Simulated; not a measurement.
**Molecular dynamics of H$_{2}$LiOSi, charge +1**

input.yaml

```yaml
crystal:
  periodic: [false, false, false]
  atoms:
    - { symbol: Li, position_ang: [-1.711794, -0.050615, 1.58077] }
    - { symbol: O, position_ang: [-0.377999, 0.116486, 0.43371] }
    - { symbol: Si, position_ang: [0.78586, 0.010084, -0.731983] }
    - { symbol: H, position_ang: [0.77361, -1.271066, -1.535059] }
    - { symbol: H, position_ang: [0.530323, 1.195121, 0.252561] }
total_charge: 1
basis:
  gaussian: { orbitals: def2-SVP }
hamiltonian:
  xc: pbe0
  dispersion: d4
md:
  timestep: 0.5
  n_steps: 200
  ensemble: nve
  temperature: 100.0
  initial_velocities: maxwell_boltzmann
  seed: 5813
```

Run as:

```bash
$ dft run input.yaml --threads 1 --pin off --max-ram 2048MiB --backend cpu --events-out ev --progress --plain --runs-dir out
```

It starts at the highest image of a converged band. Of that band: Neighbouring images differ by up to 2.1 eV, so the band resolves the path poorly. A vibrational analysis at the climbing image gives one clearly imaginary mode, 1614i cm⁻¹: a first-order saddle point.

Output, in part (step lines, the closing report, with atoms numbered from 0):

```
md step     0: t =     0.00 fs  T =   100.0 K  F+E_penalty+E_count = -10143.94167693 eV  E_kin = 0.038778 eV  conserved = -10143.90289893 eV  (24 SCF iters)
[... lines left out ...]
Total energy: -10145.93491743 eV, -372.8562310537 hartree
Atom 0 at    -1.589562    -0.037220     1.615972 Å, force    -0.460524    -0.031571     0.444900 eV/Å
Atom 1 at    -0.428174    -0.031869     0.405585 Å, force     1.568980     0.156122    -1.345404 eV/Å
Atom 2 at     0.723167     0.078808    -0.663630 Å, force     1.161864    -0.858437    -2.328491 eV/Å
Atom 3 at     1.246246    -0.854994    -1.941187 Å, force    -1.512012     0.305239     1.987211 eV/Å
Atom 4 at     1.759266     1.126737    -1.041734 Å, force    -0.758307     0.428647     1.241784 eV/Å
Dipole moment:    -0.737475     0.022325     0.819855 e Å
```

The steps, from the saved trajectory:

```csv
time (fs),T (K),potential energy less start (eV),conserved less start (meV/atom)
0.0,100,0.000,0.00
3.0,98,0.001,0.02
6.0,194,-0.036,0.05
9.0,686,-0.227,0.16
12.0,2392,-0.888,0.15
15.0,5267,-2.006,-0.47
18.0,6407,-2.449,-0.66
21.0,4886,-1.858,-0.31
24.0,2877,-1.077,0.01
27.0,2474,-0.921,-0.04
30.0,2982,-1.121,-0.61
33.0,3107,-1.167,-0.15
36.0,3636,-1.374,-0.55
39.0,2437,-0.907,-0.09
42.0,2373,-0.880,0.23
45.0,4845,-1.843,-0.65
48.0,4884,-1.860,-0.87
51.0,3904,-1.477,-0.43
54.0,4168,-1.580,-0.43
57.0,3057,-1.148,-0.20
60.0,2247,-0.833,-0.07
63.0,1969,-0.728,-0.58
66.0,1653,-0.600,0.46
69.0,4481,-1.703,-0.74
72.0,5347,-2.036,-0.32
75.0,5579,-2.127,-0.37
78.0,4817,-1.833,-0.84
81.0,2065,-0.760,0.30
84.0,1388,-0.502,-0.39
87.0,807,-0.273,0.20
90.0,2432,-0.905,-0.14
93.0,4542,-1.726,-0.68
96.0,4716,-1.790,-0.04
99.0,5437,-2.074,-0.90
```

All steps were run. The conserved energy stayed within 1.4 meV per atom of its start (net change -0.77 meV per atom), so the integration is sound. The system heated up, since it started high on the potential surface and ran downhill. A run of 0.1 ps of so small a system gives no equilibrium averages. The orbitals stay closed-shell, which can raise the energy where a bond breaks towards radicals; this wasn't checked here. Limits of this set-up: the dipole of an ion depends on the origin.

The step under study would form O2–H5 and break Si3–H5. These pairs go: O2–H5 1.42 → 2.87 Å, Si3–H5 1.56 → 1.52 Å. In the last frame they stand as before the step (other bonds may differ from the relaxed reactants and products). It ends as one piece, H2LiOSi (total charge +1). Pairs count as bonded within 1.25 times the sum of covalent radii (0.12 Å more for H–H).

Last frame:

```xyz
5
Properties=species:S:1:pos:R:3
Li -1.590 -0.037 1.616
O -0.428 -0.032 0.406
Si 0.723 0.079 -0.664
H 1.246 -0.855 -1.941
H 1.759 1.127 -1.042
```

Run time: 4.2 min on 1 thread of AMD EPYC 7R43 64-Core Processor (Zen 3), with other jobs on the host, peak memory 0.12 GiB.
